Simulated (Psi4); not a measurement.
**B3LYP/aug-cc-pVDZ (Cholesky decomposition, cholesky tolerance 1e-05, sweep point 7) run of S2F2 (Difluorodisulfane)**

What is the vertical ionisation energy of S2F2 (Difluorodisulfane) at B3LYP/aug-cc-pVDZ (Cholesky decomposition, cholesky tolerance 1e-05, sweep point 7)? 

The results are computed with Psi4 1.11.

2 further runs of the same task are left out: 2 set aside as unsound or not needed.

## Step 1: The system as given

S2F2: 4 atoms, total charge 0, spin state singlet. As SMILES, `FSSF`. The shape is that of a PBE0-D4/def2-TZVP optimisation.

Bond lengths: F1–S2 1.631 Å, S2–S3 1.890 Å, S3–F4 1.631 Å. Angles: F1–S2–S3 108.6°, S2–S3–F4 108.6°.

## Step 2: The energy at B3LYP/aug-cc-pVDZ (Cholesky decomposition, cholesky tolerance 1e-05, sweep point 7)

Input file calc.in:

```
memory 1600 MB

molecule mol {
  0 1
  F     -1.783750    -0.199930    -0.621590
  S     -0.467670     0.764150    -0.632370
  S      1.044990    -0.276390    -0.184720
  F      1.206410    -0.287820     1.438680
  symmetry c1
}

set {
  basis                aug-cc-pVDZ
  puream               true
  scf_type             cd
  dft_radial_points    99
  dft_spherical_points 590
  cholesky_tolerance   1e-05
}

energy("b3lyp")
```

The run is started by

```sh
$ psi4 -n 1 calc.in calc.out
```

calc.out:

```text
[...]
  Running in c1 symmetry.
[...]
  Nuclear repulsion =  230.128319113788450
[...]
  Multiplicity = 1
[...]
  Nalpha       = 25
  Nbeta        = 25
[...]
    Number of basis functions: 100
[...]
   @RKS iter   1:  -996.02215653500548    4.65078e-02   4.59797e-03 DIIS/ADIIS
[...]
   @RKS iter   8:  -996.09364649063548   -1.02791e-08   3.42864e-07 DIIS
[...]
    Orbital Energies [Eh]
    ---------------------
    Doubly Occupied:
       1A    -89.007754     2A    -89.007752     3A    -24.739468
       4A    -24.739462     5A     -8.061378     6A     -8.061289
       7A     -6.028025     8A     -6.027790     9A     -6.021620
      10A     -6.021031    11A     -6.014467    12A     -6.014466
      13A     -1.238522    14A     -1.234194    15A     -0.871658
      16A     -0.686230    17A     -0.562984    18A     -0.506365
      19A     -0.500178    20A     -0.473002    21A     -0.472999
      22A     -0.448574    23A     -0.368769    24A     -0.312567
      25A     -0.305173
[...]
  @RKS Final Energy:  -996.09364649063548
   => Energetics <=
    Nuclear Repulsion Energy =            230.1283191137884501
    One-Electron Energy =               -1835.4319370963519304
    Two-Electron Energy =                 667.5205790905158665
    DFT Exchange-Correlation Energy =     -58.3106075985877794
    Empirical Dispersion Energy =           0.0000000000000000
    VV10 Nonlocal Energy =                  0.0000000000000000
    Total Energy =                       -996.0936464906354786
[...]
 Multipole Moments:
 ------------------------------------------------------------------------------------
     Multipole            Electronic (a.u.)      Nuclear  (a.u.)        Total (a.u.)
 ------------------------------------------------------------------------------------
 L = 1.  Multiply by 2.5417464519 to convert [e a0] to [Debye]
 Dipole X            :         -0.3999930            0.6946095            0.2946164
 Dipole Y            :         -0.3379604            0.5868381            0.2488777
 Dipole Z            :          0.5661703           -0.9830746           -0.4169043
 Magnitude           :                                                    0.5679332
[...]
```

Wall time 22 s (1 thread of Intel Xeon at 2.70GHz, shared host); peak memory 0.93 GiB.

## Step 3: The doublet cation

Input file calc.in:

```
memory 1600 mb

molecule geom {
  1 2
  F     -1.783750    -0.199930    -0.621590
  S     -0.467670     0.764150    -0.632370
  S      1.044990    -0.276390    -0.184720
  F      1.206410    -0.287820     1.438680
  symmetry c1
}

set reference uks
set puream true
set scf_type cd
set dft_radial_points 99
set dft_spherical_points 590
set cholesky_tolerance 1e-05
set maxiter 100

energy('b3lyp/aug-cc-pVDZ')
```

The run is started by

```sh
$ psi4 calc.in calc.out -n 1
```

calc.out:

```text
[...]
  Running in c1 symmetry.
[...]
  Nuclear repulsion =  230.128319113788450
[...]
  Multiplicity = 2
[...]
  Nalpha       = 25
  Nbeta        = 24
[...]
    Number of basis functions: 100
[...]
   @UKS iter   1:  -995.62031258426020    4.48352e-01   4.31708e-03 ADIIS/DIIS
[...]
   @UKS iter  10:  -995.69271403197797   -2.27394e-08   3.95153e-07 DIIS
[...]
   @S^2 Observed:                7.627723873E-01
[...]
    Orbital Energies [Eh]
    ---------------------
    Alpha Occupied:
       1A    -89.307625     2A    -89.307611     3A    -25.011663
       4A    -25.011653     5A     -8.358111     6A     -8.358020
       7A     -6.323308     8A     -6.322924     9A     -6.317555
      10A     -6.317380    11A     -6.315392    12A     -6.315127
      13A     -1.502113    14A     -1.497025    15A     -1.160267
      16A     -0.959607    17A     -0.829039    18A     -0.771860
      19A     -0.762114    20A     -0.736609    21A     -0.731525
      22A     -0.707264    23A     -0.633188    24A     -0.593629
      25A     -0.585838
    Alpha Virtual:
[...]
  @UKS Final Energy:  -995.69271403197797
   => Energetics <=
    Nuclear Repulsion Energy =            230.1283191137884501
    One-Electron Energy =               -1821.6238712217038938
    Two-Electron Energy =                 653.8069719369793802
    DFT Exchange-Correlation Energy =     -58.0041338610418080
    Empirical Dispersion Energy =           0.0000000000000000
    VV10 Nonlocal Energy =                  0.0000000000000000
    Total Energy =                       -995.6927140319779710
[...]
 Multipole Moments:
 ------------------------------------------------------------------------------------
     Multipole            Electronic (a.u.)      Nuclear  (a.u.)        Total (a.u.)
 ------------------------------------------------------------------------------------
 L = 1.  Multiply by 2.5417464519 to convert [e a0] to [Debye]
 Dipole X            :         -0.2707801            0.6946095            0.4238294
 Dipole Y            :         -0.2289156            0.5868381            0.3579225
 Dipole Z            :          0.3833631           -0.9830746           -0.5997115
 Magnitude           :                                                    0.8169417
[...]
```

It took 31 s on 1 thread of Intel Xeon at 2.70GHz, shared host; peak memory 0.93 GiB.

## Step 4: Summary of results

Level: B3LYP/aug-cc-pVDZ (Cholesky decomposition, cholesky tolerance 1e-05, sweep point 7).

```
                                          quantity          value
                        singlet S2F2: total energy  -996.09365 Eh
                       singlet S2F2: dipole moment         1.44 D
                         singlet S2F2: HOMO energy       -8.30 eV
                         singlet S2F2: LUMO energy       -1.99 eV
                       singlet S2F2: HOMO–LUMO gap        6.31 eV
                      doublet cation: total energy  -995.69271 Eh
doublet cation: HOMO energy (highest over α and β)      -15.36 eV
 doublet cation: LUMO energy (lowest over α and β)      -13.54 eV
                              doublet cation: ⟨S²⟩          0.763
vertical ionisation energy (to the doublet cation)      10.910 eV
```

Removing an electron at fixed nuclei costs 10.91 eV (1053 kJ/mol). −ε(HOMO) before ionisation, 8.30 eV, is 2.61 eV below this ionisation energy.
